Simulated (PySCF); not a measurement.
Isomers of C3H3NO, one GFN2-xTB conformer each. Single-point energies are computed at PBE0/pcSseg-1 (PySCF, gas phase, no added dispersion term), electronic only.

```
   SMILES  GFN2-xTB relative energy (kJ/mol)
  c1cnoc1                              111.5
 C=CN=C=O                                7.4
CC(=O)C#N                              152.9
C#CC(N)=O                              175.3
  c1cocn1                                0.0
```

Conformers: `[CH2:1]=[CH:2][N:3]=[C:4]=[O:5]` with C1–C2–N3–C4 0°.

Q: What does PBE0/pcSseg-1 give for the same structures?

A: 
| SMILES | PBE0/pcSseg-1 E (Eh) | PBE0/pcSseg-1 (kJ/mol) | GFN2-xTB (kJ/mol) | point group |
| --- | --- | --- | --- | --- |
| c1cocn1 | -245.76828 | 0.0 | 0.0 | Cs |
| C=CN=C=O | -245.76720 | 2.8 | 7.4 | Cs |
| CC(=O)C#N | -245.75560 | 33.3 | 152.9 | Cs |
| c1cnoc1 | -245.73058 | 99.0 | 111.5 | Cs |
| C#CC(N)=O | -245.72981 | 101.0 | 175.3 | Cs |

Both levels put the same isomer lowest; measured from each level's own lowest isomer, the values differ by up to 119.6 kJ/mol (CC(=O)C#N: 152.9 against 33.3). As drawn, the lowest has an aromatic ring, which the highest lacks; the highest has a C=O bond, a C≡C bond and an N–H bond, which the lowest lacks. Neighbours about 10 kJ/mol apart or less (c1cocn1 and C=CN=C=O; c1cnoc1 and C#CC(N)=O) can change places with a better method, another conformer or zero-point energy.

Q: Which frontier levels, dipoles and rotational constants go with these structures?

A: 
```
   SMILES  HOMO (eV, PBE0/pcSseg-1)  LUMO (eV)  dipole (D)      A, B, C (MHz)
  c1cocn1                     -7.37      -0.13        1.59  10298, 9827, 5029
 C=CN=C=O                     -7.33      -0.65        2.24  25645, 2886, 2594
CC(=O)C#N                     -8.82      -2.55        3.30  10124, 4291, 3071
  c1cnoc1                     -7.89      -0.46        2.98   9935, 9872, 4952
C#CC(N)=O                     -7.88      -0.94        3.96  11518, 4192, 3073
```

Q: As an exercise, what shares would exp(−E/RT) give at 500 K from these electronic energies alone (no entropy, no degeneracies)?

A: RT = 4.157 kJ/mol: c1cocn1 66.4 %, C=CN=C=O 33.6 %, CC(=O)C#N under 0.1 %, c1cnoc1 under 0.1 %, C#CC(N)=O under 0.1 %.

Timing: 5 timed runs behind this (PBE0/pcSseg-1 NMR shielding; inputs of 8 atoms) took 4.6 to 9.5 s of wall time each (median 5.8 s), on one thread (processor not recorded).
